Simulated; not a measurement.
# CH2BN: the cost of one run

All numbers are computed with an electronic-structure code, driven from Python. Level of theory: r2SCAN+D4/def2-SVPD.

## Step 1: The system

Bond lengths: B1–C2 1.414 Å, B1–N3 1.350 Å, C2–N3 1.363 Å, B1–H4 1.177 Å, C2–H5 1.082 Å. Angles: B1–C2–N3 58.1°, B1–C2–H5 151.1°, N3–C2–H5 150.7°, C2–B1–N3 59.1°, C2–B1–H4 147.2°, N3–B1–H4 153.7°, B1–N3–C2 62.8°.

No structure file is read: the coordinates are typed or built in the script.

## Step 2: The script

ch2bn.py

```python
"""Binding of a CH2BN dimer at a trial geometry."""

from dataclasses import dataclass

import dft


@dataclass(frozen=True)
class RunConfig:
    basis: str = "def2-SVPD"
    functional: str = "r2scan"
    vdw: str = "d4"


settings = RunConfig()

FIRST = [
    ("B", (-0.6211, -0.2157, -0.2284)),
    ("C", (0.6361, 0.2231, 0.2476)),
    ("N", (0.2911, -1.0957, 0.2353)),
    ("H", (-1.6602, 0.0791, -0.6954)),
    ("H", (1.354, 1.009, 0.441)),
]
SECOND = [
    ("B", (1.1418, -4.1703, -1.0985)),
    ("C", (0.157, -5.147, -0.8228)),
    ("N", (0.0194, -4.2538, -1.8434)),
    ("H", (2.1861, -3.7098, -0.8123)),
    ("H", (-0.2035, -5.9948, -0.2556)),
]

def energy(atoms, ghosts=()):
    molecule = dft.Crystal.molecule()
    for symbol, xyz in atoms:
        molecule = molecule.atom(symbol, xyz)
    calc = (
        molecule.calculation()
        .basis(gaussian=settings.basis)
        .functional(settings.functional, dispersion=settings.vdw)
    )
    deck = calc.input()
    if ghosts:
        deck = deck.set(dft.key.basis.gaussian.ghost_atoms, [{"symbol": s, "position_ang": list(xyz)} for s, xyz in ghosts])
    return dft.Session.from_dict(deck).plan().execute().report["free_energy_ev"]

# ghost atoms carry the functions of the partner
both = energy(FIRST + SECOND)
alone = energy(FIRST) + energy(SECOND)
ghosted = energy(FIRST, SECOND) + energy(SECOND, FIRST)
print(f"dimer {both:.6f} eV")
print(f"interaction, uncorrected   {(both - alone):8.3f} eV")
print(f"interaction, counterpoise  {(both - ghosted):8.3f} eV")
print(f"basis-set superposition    {(alone - ghosted):8.3f} eV")
```

## Step 3: The calls as engine input

The package turns the script's settings into the engine's input (first run):

```yaml
crystal:
  periodic: [false, false, false]
  atoms:
    - { symbol: B, position_ang: [-0.6211, -0.2157, -0.2284] }
    - { symbol: C, position_ang: [0.6361, 0.2231, 0.2476] }
    - { symbol: "N", position_ang: [0.2911, -1.0957, 0.2353] }
    - { symbol: H, position_ang: [-1.6602, 0.0791, -0.6954] }
    - { symbol: H, position_ang: [1.354, 1.009, 0.441] }
    - { symbol: B, position_ang: [1.1418, -4.1703, -1.0985] }
    - { symbol: C, position_ang: [0.157, -5.147, -0.8228] }
    - { symbol: "N", position_ang: [0.0194, -4.2538, -1.8434] }
    - { symbol: H, position_ang: [2.1861, -3.7098, -0.8123] }
    - { symbol: H, position_ang: [-0.2035, -5.9948, -0.2556] }
basis:
  gaussian:
    orbitals: def2-SVPD
hamiltonian:
  xc: r2scan
  dispersion: d4
```

## Step 4: The run

Command:

```
$ python ch2bn.py
```

**Question.** How long does this script take on 1 thread of Intel Xeon 6975P-C (Granite Rapids), shared host, and how much memory does it need?

About 10 s, with a peak of 0.25 GiB.
